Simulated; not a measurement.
A made-up structure of C₃H₃O (charge -1), closed shell:

| atom | x (Å) | y (Å) | z (Å) |
| --- | --- | --- | --- |
| C1 | -0.2501 | 0.8765 | -0.2720 |
| C2 | -0.0333 | -0.4145 | 0.3703 |
| C3 | 0.4176 | -1.5599 | 0.5279 |
| O4 | 0.8144 | -2.6955 | 0.7642 |
| H5 | -0.6875 | 0.7957 | -1.2839 |
| H6 | 0.7693 | -1.7917 | 1.5006 |
| H7 | 0.6764 | 1.4667 | -0.3954 |

It is relaxed with PBE-D4/def2-SVPD and then PBE0-D4/def2-TZVPD. Atoms count as bonded within 1.22 times the sum of their covalent radii (H–H: 0.88 Å). The end point is not checked to be a true minimum.

(1) Does its bonding change? (Judge from chemistry; the calculation decides.)

Answers

(1) The calculation gives: Yes. Formed: none; broken: O4–H6.

Where it ends: The first stage lowers the energy by 5.20 eV in 19 steps. It ends as C₃H₃O ([CH2][C][CH][O]), total charge -1:
C1  (-0.072, 0.609, -0.453)
C2  (-0.123, -0.621, 0.021)
C3  (0.520, -1.581, 0.757)
O4  (1.241, -2.547, 0.397)
H5  (-0.898, 1.063, -1.011)
H6  (0.236, -1.511, 1.843)
H7  (0.804, 1.266, -0.342)
(Å)

Labels in which every atom is bracketed show which atoms are joined, not bond orders.

For scale, one of the runs: PBE0-D4/def2-TZVPD relaxation, 178 basis functions, launched by `dft run in.yaml --threads 2 --pin off --events-out ev --progress --plain --max-ram 4352MiB`. Hardware: 2 CPU threads of an Arm Neoverse V1, shared host. Wall time about 34 s.
